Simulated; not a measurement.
System: C6H11N2, net charge 0, doublet state. It need not be the lowest isomer of its formula. 
Coordinates optimised at B3LYP-D3(BJ)/def2-TZVP:
SMILES: [CH]1CN2CCN1CC2
```xyz
19

C      0.3265     0.2880     1.4998
C      0.0766     1.4800     0.6066
N     -0.0286     0.9856    -0.7853
C     -1.2707     0.2161    -0.8959
C     -1.2934    -0.8777     0.2160
N      0.0202    -0.9465     0.8728
C      1.0492    -1.1824    -0.1643
C      1.0985     0.0871    -1.0786
H      1.2066     0.2625     2.1353
H     -0.8447     2.0285     0.8298
H      0.9000     2.1968     0.6799
H     -2.1191     0.8959    -0.7978
H     -1.3116    -0.2261    -1.8930
H     -2.0357    -0.6528     0.9810
H     -1.5242    -1.8620    -0.1954
H      2.0099    -1.3583     0.3217
H      0.7820    -2.0837    -0.7215
H      1.0515    -0.1852    -2.1345
H      2.0236     0.6440    -0.9198
```
Charge 0, spin multiplicity 2.


Property: enthalpy of formation at 298 K (from the atomisation energy, B3LYP-D3(BJ)/def2-TZVP harmonic zero-point and thermal terms from the program, and the atoms' enthalpies of formation in the G2/97 table; no spin-orbit terms, and no core term in the frozen-core levels), in kJ/mol. Correlated levels leave the core frozen unless marked. Open shells are spin-unrestricted. No spin-orbit coupling. No relativistic terms. The coupled-cluster limit lacks core correlation, which all-electron functionals hold. CBS marks a two-point X^-3 extrapolation of the correlation energy; Hartree-Fock from the larger set. [CCSD(T)-MP2]/basis is that difference in the basis named.

```csv
level,program,enthalpy of formation at 298 K (kJ/mol)
HF/cc-pVTZ,unnamed code,2511.3
BLYP-D3(BJ)/def2-TZVPD,unnamed code + dftd3,296.6
PBE0-D3(BJ)/def2-TZVPD,unnamed code + dftd3,188.4
HSE06/def2-TZVPD,unnamed code,224.9
CAM-B3LYP-D4/def2-TZVPD,unnamed code + dftd4,246.9
B2PLYP-D3(BJ)/def2-TZVPD,unnamed code + dftd3,363.2
B2PLYP/def2-TZVPD,unnamed code,403.4
```

Problem. Predict the RI-MP2/CBS(cc-pVTZ,cc-pVQZ)+[CCSD(T)-MP2]/cc-pVTZ result.

Solution. 309.2 kJ/mol
